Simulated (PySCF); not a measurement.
Match the calculated data to a structure.

All candidates are C4H6N2.

| technique | computed result |
| --- | --- |
| Triplet | lowest triplet excitation (Tamm–Dancoff): 4.72 eV [TDA CAM-B3LYP/def2-SVPD] |
| UV, first state | lowest singlet excitation: 6.65 eV (186 nm, f = 0.122) [TDDFT CAM-B3LYP/def2-SVPD] |
| Dipole | 2.36 D [CAM-B3LYP/def2-SVPD] |
| Polarisability | 58.8 au [CAM-B3LYP/def2-SVPD] |
| Rotational structure | rotational constants A, B, C: 9.200, 3.769, 2.719 GHz [GFN2-xTB] |

Gas-phase values; electronic properties from PySCF, density fitting. Levels stand in brackets. Isolated species at its GFN2-xTB geometry, gas phase.

Problem. Which candidate is it?
A. `Cc1cnc[nH]1`
B. `Cc1ncc[nH]1`
C. `Cn1cccn1`

Solution. C. It is `Cn1cccn1`. Numbering: `[CH3:1][n:2]1[cH:3][cH:4][cH:5][n:6]1`. Its formula, C4H6N2, gives 3 degrees of unsaturation: 1 ring and 2 π bonds in the structure found (Kekulé form). By its constants the optimised geometry is an asymmetric top.

The others, at the same levels:
- `Cc1ncc[nH]1` fails: its computed lowest singlet excitation is 5.96 eV (208 nm, f = 0.006) (against 6.65 eV), lowest triplet excitation (Tamm–Dancoff) is 4.47 eV (against 4.72 eV) and dipole moment is 3.67 D (against 2.36 D).
- `Cc1cnc[nH]1` fails: its computed lowest singlet excitation is 5.93 eV (209 nm, f = 0.001) (against 6.65 eV), lowest triplet excitation (Tamm–Dancoff) is 4.47 eV (against 4.72 eV) and smallest rotational constant is 2.595 GHz (against 2.719 GHz).

Cost: 3 timed runs behind this (TDDFT CAM-B3LYP/def2-SVPD; inputs of 12 atoms) took 15 to 33 s of wall time each, on one thread of Arm Neoverse N1 (where recorded). Some hosts were shared, so the times are rough.
